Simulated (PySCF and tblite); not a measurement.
Results of a calculation; reference values are marked as such.
C₃H₈O, numbered as in [CH3:1][CH2:2][O:3][CH3:4]. The ensemble was built from 60 distance-geometry starts (ETKDG and KDG, MMFF94s, GFN2-xTB) and rests on GFN2-xTB geometries. Energies: TPSS-D3(BJ)/def2-TZVP (IEF-PCM, chloroform), with GFN2-xTB thermal terms (modes under about 100 cm⁻¹ blended into free rotors). Symmetry numbers and mirror images are counted. Conformers within 3 kcal/mol (GFN2-xTB free energy) were kept, 10 at most. GIAO shieldings: mPW1PW91/pcSseg-1 (IEF-PCM, chloroform). Shifts are against TMS (¹H), TMS (¹³C) at the same level. Codes: tblite and PySCF.

Torsions listed: C1–C2–O3–C4. Of a mirror pair one member is shown.

| conformer | shape | point group | mirror pair | ΔE(DFT) | Δ(G−E) at 200 K | δ H2 (ppm) |
| --- | --- | --- | --- | --- | --- | --- |
| 1 | 180° | Cs | no | 0.00 | 0.00 | 3.49 |
| 2 | -71° | C1 | yes | 1.09 | 0.17 | 3.76 |

Energies in kcal/mol; the thermal term leaves out symmetry numbers and mirror images.

Problem. Work out the weights at 200 K and the ¹H shift of H2 under fast exchange.

Solution. RT = 0.397 kcal/mol. Each conformer gets RT ln(σ/g), with σ the rotational symmetry number and g = 2 for a mirror pair: 1: σ = 1, g = 1, G = 0.00 + 0.00 + 0.00 = 0.00, 0.00 above the lowest, exp(−ΔG/RT) = 1.000; 2: σ = 1, g = 2, G = 1.09 + 0.17 − 0.28 = 0.99, 0.99 above the lowest, exp(−ΔG/RT) = 0.083. The sum is 1.083, so the weights are 92.3, 7.7 %. The averaged shift is 3.51 ppm. At 298.15 K it is 3.54 ppm. At 298.15 K the leading conformer alone gives 3.49 ppm and bare DFT energies give 3.52 ppm.

Timing: the run behind this (12 atoms in its input) took 51 s (wall time) on one thread of Arm Neoverse V2. The host was shared with other jobs.
